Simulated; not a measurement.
A nudged elastic band was laid between two geometries of ClH + H5NSi (9 atoms, charge 0, multiplicity 1).

Computed with UKS PBE-D4/def2-SVP.

- movable images: 7
- climbing image: yes
- spring: 5.0 eV/Å²
- optimiser: quadratic models (default)
- start path: through a guess of the saddle point
- force threshold: 0.05 eV/Å
- iteration limit: 60
- end points: relaxed

Initial state:

```xyz
9
Properties=species:S:1:pos:R:3
Si -1.050 -0.070 -0.313
H -0.740 -0.931 -1.498
H -2.351 -0.523 0.300
H -1.159 1.378 -0.680
N 0.339 -0.208 0.798
H 1.614 0.330 -0.192
Cl 2.467 0.783 -1.149
H 0.309 0.400 1.626
H 0.571 -1.160 1.107
```

Final state:

```xyz
9
Properties=species:S:1:pos:R:3
Si -0.904 0.823 -0.076
H 1.913 -2.086 -1.018
H -2.014 0.022 -0.682
H -1.359 2.142 0.470
N -0.226 -0.091 1.224
H 1.662 -1.370 -1.152
Cl 0.428 1.268 -1.652
H 0.462 0.357 1.837
H 0.038 -1.065 1.049
```

Q: Which bonds break or form, and what moves?

A: Bonds broken: Si1–H2, H6–Cl7. Bonds formed: Si1–Cl7, H2–H6. ClH + H5NSi becomes ClH4NSi + H2.

Q: What energy profile does the band end with?

A: The run converged. The highest image is number 4 of 0 to 8, 1.31 eV above the first end and 1.82 eV above the last; the last end lies 0.51 eV below the first. The profile has 2 maxima (images 2, 4) with wells between them (image 3): this band takes more than one step, which may be the mechanism or a detour left from its start path. Neighbouring images differ by up to 1.4 eV, so the band resolves the path poorly. A vibrational analysis at the climbing image gives one clearly imaginary mode, 712i cm⁻¹: a first-order saddle point. The orbitals stay closed-shell, which can raise the energy where a bond breaks towards radicals; this wasn't checked here.

| image | path coordinate (Å) | energy (eV) | Si1–H2 (Å) | H6–Cl7 (Å) | Si1–Cl7 (Å) |
| --- | --- | --- | --- | --- | --- |
| 0 | 0.00 | 0.00 | 1.50 | 1.36 | 3.71 |
| 1 | 1.40 | 0.06 | 1.50 | 1.35 | 3.84 |
| 2 | 2.80 | 0.34 | 1.53 | 1.31 | 3.81 |
| 3 | 4.20 | 0.31 | 1.53 | 1.31 | 3.56 |
| 4 | 5.60 | 1.31 | 1.77 | 1.76 | 2.54 |
| 5 | 7.18 | -0.08 | 2.86 | 2.36 | 2.12 |
| 6 | 8.75 | -0.49 | 3.94 | 2.81 | 2.11 |
| 7 | 10.32 | -0.50 | 3.89 | 2.88 | 2.11 |
| 8 | 11.89 | -0.51 | 4.16 | 2.96 | 2.11 |

Q: What is the geometry of the highest image?

A: 
```xyz
9
Properties=species:S:1:pos:R:3
Si -0.530 0.123 -0.197
H 0.078 -0.714 -1.638
H -1.643 -0.903 -0.277
H -1.077 1.400 -0.738
N 0.039 -0.158 1.389
H 0.794 -0.160 -1.493
Cl 1.752 1.100 -0.721
H 0.918 0.239 1.726
H -0.332 -0.928 1.948
```

The run took 9.3 min on 2 threads of Arm Neoverse V2, with other jobs on the host, peak memory 0.14 GiB.
